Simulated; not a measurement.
Input file:

```yaml
crystal:
  periodic: [false, false, false]
  atoms:
    - {symbol: Li, position_ang: [0.000000, 0.000000, 0.000000]}
    - {symbol: Be, position_ang: [0.000000, 0.000000, 4.081000]}
basis:
  gaussian: {orbitals: cc-pVQZ}
total_charge: 1
correlation: {method: fci, electrons: outside_noble_gas}
```

```sh
$ dft run in.yaml --threads 1 --pin off --events-out ev --progress --plain --max-ram 2393MiB
```

Log:

```
1199 factors; integrals over basis functions are off by at most 1.4e-7 eV
mean field evaluation 1: about -593.5915 eV, gradient 2.8e0 eV
mean field evaluation 2: about -593.5914 eV, gradient 2.8e0 eV
mean field evaluation 4: about -593.7041 eV, gradient 2.1e-1 eV
mean field evaluation 8: about -593.7044 eV, gradient 6.5e-7 eV
mean field -593.70439152 eV, -21.8182339609 hartree, gradient 2.3e-6 eV, S^2 0.000000; 0 other end points of the search recorded, 0 dependent functions left out; unrestricted orbitals would lower it
mean field evaluation 16: about -593.7354 eV, gradient 1.9e-1 eV
2 core orbitals not correlated: weight in the atoms' cores, before any rotation towards them, 1.000 or more for the frozen orbitals, at most 0.000 for the correlated occupied ones
reference -593.70439152 eV, -21.8182339609 hartree; 1, 1 occupied and 107, 107 virtual orbitals, 1199 factors
Error: with vectors over 3312 determinants and the model space of their search the run needs 2.42 GiB of the host's memory, and 2.33 GiB are given
refused for memory
```

The run gave no result to rely on (out of memory).

Ran on 1 thread of Arm Neoverse N1, shared host: 9 s wall, 0.54 GiB peak host memory.
